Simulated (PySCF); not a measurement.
Gas-phase reaction: 2 (CH3)2SiF2 ⇌ CH3SiF3 + (CH3)3SiF

Method: PySCF energies plus ideal-gas RRHO corrections (1 bar). † marks an energy on the PBE0/def2-TZVP geometry and frequencies; other levels use their own. MP2 and CCSD(T) freeze the core. All species are closed-shell singlets. MP2 isn't extrapolated to the basis-set limit; its ΔH°(298 K) is 7.3 kJ in def2-SVP and 4.8 kJ in def2-TZVPP. CCSD(T) isn't extrapolated to the basis-set limit. The harmonic model lacks anharmonicity and excited electronic states, which grow with temperature; levels with a mode under 35 cm⁻¹ are left out. Internal rotation in (CH3)2SiF2, CH3SiF3, (CH3)3SiF is treated as a harmonic vibration of one conformer, which makes the entropy rough.

```json
[
 {"level": "BLYP/def2-TZVP†", "ΔE electronic, kJ": "10", "ΔH°(298 K), kJ": "10", "ΔS°(298 K), J/K": "-8", "ΔG°(600 K), kJ": "15"},
 {"level": "CCSD(T)/def2-SVP†", "ΔE electronic, kJ": "8", "ΔH°(298 K), kJ": "8", "ΔS°(298 K), J/K": "-8", "ΔG°(600 K), kJ": "13"},
 {"level": "MP2/def2-SVP†", "ΔE electronic, kJ": "7", "ΔH°(298 K), kJ": "7", "ΔS°(298 K), J/K": "-8", "ΔG°(600 K), kJ": "12"},
 {"level": "PBE/def2-SVP", "ΔE electronic, kJ": "13", "ΔH°(298 K), kJ": "13", "ΔS°(298 K), J/K": "-9", "ΔG°(600 K), kJ": "18"},
 {"level": "PBE/def2-TZVP†", "ΔE electronic, kJ": "9", "ΔH°(298 K), kJ": "9", "ΔS°(298 K), J/K": "-8", "ΔG°(600 K), kJ": "14"},
 {"level": "PBE0/def2-TZVP", "ΔE electronic, kJ": "8", "ΔH°(298 K), kJ": "8", "ΔS°(298 K), J/K": "-8", "ΔG°(600 K), kJ": "13"},
 {"level": "r2SCAN/def2-TZVP†", "ΔE electronic, kJ": "8", "ΔH°(298 K), kJ": "8", "ΔS°(298 K), J/K": "-8", "ΔG°(600 K), kJ": "13"}
]
```
ΔH° is lowest at MP2/def2-SVP† and highest at PBE/def2-SVP. No reference value is set beside these.
